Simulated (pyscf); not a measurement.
H₃Ge–O–GeH₃ (SMILES [GeH3][O][GeH3]) → :HGe–O–GeH₃ (SMILES [GeH][O][GeH3]) [singlet] + H₂ (SMILES [H][H]), a multi-bond step (singlet surface; Ge–H, Ge–H, Ge–H broken, Ge–H, H–H formed). PySCF, gas phase, ωB97X-D3(BJ)/def2-SVP geometries. Energies in eV from the reactant's lowest minimum found.

Small-basis levels: PySCF, no dispersion term, spherical d functions. 

**Question.** Quick B3LYP/6-31G*+LANL2DZ single points give ΔE‡ = 3.06 eV and ΔE = +0.99 eV. What does ωB97M-D3(BJ)/def2-TZVP give, and how far is the quick result from it?

**Answer.** ωB97M-D3(BJ)/def2-TZVP gives ΔE‡ = 3.22 eV and ΔE = +1.13 eV. B3LYP/6-31G*+LANL2DZ lies 0.16 eV under it in the barrier and 0.14 eV under it in the reaction energy, so on this step it does not hold to within 0.13 eV. ωB97M-D3(BJ)/def2-TZVP has limits of its own. The same reactants have a lower exit, to O=GeH₂ + GeH₄ (barrier +2.68 eV at ωB97M-D3(BJ)/def2-TZVP, against +3.22 eV here). This saddle is a roundabout route, in which an H also passes from one Ge to the other. Direct loss of H₂ from a single Ge leads to the same products and probably has a lower barrier, so 3.22 eV is not to be read as the lowest barrier to H₂ loss. In the def2 sets elements up to Kr have no core potential.
